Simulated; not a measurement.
Debugging a ladder of basis sets of Al₂ClH₃, SMILES [AlH2][AlH][Cl] (unnamed code through its Python package).

Script `al2clh3_basis.py`:
```python
import dft as az

geometry = (
    az.Crystal.molecule()
    .atom("Al", (-0.8272, 0.1924, -0.9255))
    .atom("Al", (0.8079, -0.3858, 0.7812))
    .atom("Cl", (1.3052, 1.0529, 2.366))
    .atom("H", (-1.1829, -0.7871, -2.0957))
    .atom("H", (-1.5746, 1.6642, -0.9023))
    .atom("H", (1.5137, -1.8007, 0.7301))
)

model = (
    geometry.calculation()
    .functional("hf")
    .spin("collinear", total=2)
)

energies = {}
for basis in ["STO-3G", "6-31G", "6-31G*", "def2-SVP", "def2-SVPD", "def2-TZVP", "def2-TZVPP"]:
    rep = model.basis(gaussian=basis).run().report
    size = rep["n_frozen"] + rep["n_occupied"][0] + rep["n_virtual"][0]
    energies[basis] = (rep["reference_energy_ev"] / 27.211386246, rep["free_energy_ev"] / 27.211386246)
    print(f"{basis:14s} {size:4d} orbitals  reference {energies[basis][0]:14.6f} Ha  total {energies[basis][1]:14.6f} Ha")

last = energies["def2-TZVPP"][1]
for basis, (_, total) in energies.items():
    print(f"{basis:14s} lies {27.211386 * (total - last):9.4f} eV above def2-TZVPP")
```

```console
$ python al2clh3_basis.py
STO-3G           30 orbitals  reference    -934.215381 Ha  total    -934.215381 Ha
6-31G            45 orbitals  reference    -944.916493 Ha  total    -944.916493 Ha
6-31G*           63 orbitals  reference    -944.992854 Ha  total    -944.992854 Ha
def2-SVP         69 orbitals  reference    -944.740093 Ha  total    -944.740093 Ha
def2-SVPD        99 orbitals  reference    -944.756002 Ha  total    -944.756002 Ha
def2-TZVP       129 orbitals  reference    -945.076924 Ha  total    -945.076924 Ha
def2-TZVPP      168 orbitals  reference    -945.077902 Ha  total    -945.077902 Ha
STO-3G         lies  295.5842 eV above def2-TZVPP
6-31G          lies    4.3922 eV above def2-TZVPP
6-31G*         lies    2.3143 eV above def2-TZVPP
def2-SVP       lies    9.1922 eV above def2-TZVPP
def2-SVPD      lies    8.7593 eV above def2-TZVPP
def2-TZVP      lies    0.0266 eV above def2-TZVPP
def2-TZVPP     lies    0.0000 eV above def2-TZVPP
```

No error stopped it. What is wrong with the input all the same?

The fault: the spin state is higher than the ground state's. Mended:

```diff
--- before
+++ after
@@ -12,7 +12,3 @@
 
-model = (
-    geometry.calculation()
-    .functional("hf")
-    .spin("collinear", total=2)
-)
+model = geometry.calculation().functional("hf")
```

The mended script runs so:

Running `python al2clh3_basis.py` prints:
```text
STO-3G           30 orbitals  reference    -934.403220 Ha  total    -934.403220 Ha
6-31G            45 orbitals  reference    -945.009491 Ha  total    -945.009491 Ha
6-31G*           63 orbitals  reference    -945.072838 Ha  total    -945.072838 Ha
def2-SVP         69 orbitals  reference    -944.818507 Ha  total    -944.818507 Ha
def2-SVPD        99 orbitals  reference    -944.831579 Ha  total    -944.831579 Ha
def2-TZVP       129 orbitals  reference    -945.146720 Ha  total    -945.146720 Ha
def2-TZVPP      168 orbitals  reference    -945.147390 Ha  total    -945.147390 Ha
STO-3G         lies  292.3638 eV above def2-TZVPP
6-31G          lies    3.7524 eV above def2-TZVPP
6-31G*         lies    2.0287 eV above def2-TZVPP
def2-SVP       lies    8.9494 eV above def2-TZVPP
def2-SVPD      lies    8.5936 eV above def2-TZVPP
def2-TZVP      lies    0.0182 eV above def2-TZVPP
def2-TZVPP     lies    0.0000 eV above def2-TZVPP
```

What to keep in mind:
- The drop along the ladder measures the basis error, and is no property of the molecule.
- The geometry is a force-field or estimated start, not a minimum of this method, and the last set is no limit. Much of the fall in a total is atomic energy, which cancels in bond and reaction energies.
- Totals across families of basis sets mostly measure their core functions.
- It ran for 4.4 s on 1 thread of Arm Neoverse V2 (shared host), peak memory 0.32 GiB.
